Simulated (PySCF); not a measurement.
CHCl₃, triplet, at the geometry of the source list (a higher spin typed on purpose: for a closed-shell molecule this is an excited state); MP2/STO-3G run with PySCF.

Here is a job for PySCF.
```python
from pyscf import gto, scf, mp

mol = gto.M(
    atom='''
Cl   -0.80000000    1.48110000   -0.43510000
C     0.00290000    0.00110000    0.11580000
Cl   -0.90250000   -1.42970000   -0.40560000
Cl    1.66890000   -0.06370000   -0.48340000
H     0.03060000    0.01120000    1.20840000
''',
    basis='sto-3g',
    spin=2,
    verbose=4,
)

mf = scf.UHF(mol)
mf.kernel()

pt = mp.MP2(mf, frozen=16)
pt.kernel()
print('E(MP2) = %.10f' % pt.e_tot)
```

What the program printed (banner, timings and long lists left out):

```
PySCF version 2.14.0

[INPUT] verbose = 4
[INPUT] num. atoms = 5
[INPUT] num. electrons = 58
[INPUT] charge = 0
[INPUT] spin (= nelec alpha-beta = 2S) = 2
[INPUT] symmetry False subgroup None
[INPUT] Mole.unit = angstrom
[INPUT] Symbol           X                Y                Z      unit          X                Y                Z       unit  Magmom
[INPUT]  1 Cl    -0.800000000000   1.481100000000  -0.435100000000 AA   -1.511780899652   2.798873363093  -0.822219836798 Bohr   0.0
[INPUT]  2 C      0.002900000000   0.001100000000   0.115800000000 AA    0.005480205761   0.002078698737   0.218830285225 Bohr   0.0
[INPUT]  3 Cl    -0.902500000000  -1.429700000000  -0.405600000000 AA   -1.705477827420  -2.701741440291  -0.766472916124 Bohr   0.0
[INPUT]  4 Cl     1.668900000000  -0.063700000000  -0.483400000000 AA    3.153763929287  -0.120375554135  -0.913493608615 Bohr   0.0
[INPUT]  5 H      0.030600000000   0.011200000000   1.208400000000 AA    0.057825619412   0.021164932595   2.283545048924 Bohr   0.0

nuclear repulsion = 263.271923455643
number of shells = 19
number of NR pGTOs = 99
number of NR cGTOs = 33
basis = sto-3g
ecp = {}

******** <class 'pyscf.scf.uhf.UHF'> ********
method = UHF
initial guess = minao
damping factor = 0
level_shift factor = 0
DIIS = <class 'pyscf.scf.diis.CDIIS'>
diis_start_cycle = 1
diis_space = 8
diis_damp = 0
SCF conv_tol = 1e-09
SCF conv_tol_grad = None
SCF max_cycles = 50
direct_scf = True
direct_scf_tol = 1e-13
number electrons alpha = 30  beta = 28
Set gradient conv threshold to 3.16228e-05
init E= -1401.16709214495

cycle= 1 E= -1401.23113449068  delta_E= -0.064  |g|= 0.332  |ddm|=  2.9

cycle= 2 E= -1401.32773004527  delta_E= -0.0966  |g|= 0.157  |ddm|= 0.782

cycle= 3 E= -1401.34592700714  delta_E= -0.0182  |g|= 0.0325  |ddm|= 0.234

cycle= 4 E= -1401.348545708  delta_E= -0.00262  |g|= 0.0124  |ddm|= 0.162

cycle= 5 E= -1401.34901603171  delta_E= -0.00047  |g|= 0.00322  |ddm|= 0.094

cycle= 6 E= -1401.34904629785  delta_E= -3.03e-05  |g|= 0.000952  |ddm|= 0.0213

cycle= 7 E= -1401.34904918777  delta_E= -2.89e-06  |g|= 0.000313  |ddm|= 0.00486

cycle= 8 E= -1401.34904963521  delta_E= -4.47e-07  |g|= 0.000187  |ddm|= 0.00252

cycle= 9 E= -1401.34904969362  delta_E= -5.84e-08  |g|= 0.000196  |ddm|= 0.000359

cycle= 10 E= -1401.34904940278  delta_E= 2.91e-07  |g|= 0.0001  |ddm|= 0.00278

cycle= 11 E= -1401.34904936385  delta_E= 3.89e-08  |g|= 3.35e-05  |ddm|= 0.00175

cycle= 12 E= -1401.34904936756  delta_E= -3.71e-09  |g|= 1.62e-05  |ddm|= 0.000229

cycle= 13 E= -1401.3490493687  delta_E= -1.15e-09  |g|= 7.97e-06  |ddm|= 0.000121

cycle= 14 E= -1401.34904936914  delta_E= -4.38e-10  |g|= 6.92e-06  |ddm|= 6.03e-05

Extra cycle  E= -1401.34904936944  delta_E= -2.95e-10  |g|= 6.87e-06  |ddm|= 3.76e-05
converged SCF energy = -1401.34904936944  <S^2> = 2.0196656  2S+1 = 3.0130819

******** <class 'pyscf.mp.ump2.UMP2'> ********
nocc = (np.int64(14), np.int64(12)), nmo = (17, 17)
frozen orbitals 16
E(UMP2) = -1401.43454170037  E_corr = -0.085492330927731
E(SCS-UMP2) = -1401.43543102009  E_corr = -0.0863816506495267
E_corr(same-spin) = -0.0187028613043276
E_corr(oppo-spin) = -0.0667894696234034
E(MP2) = -1401.4345417004
```
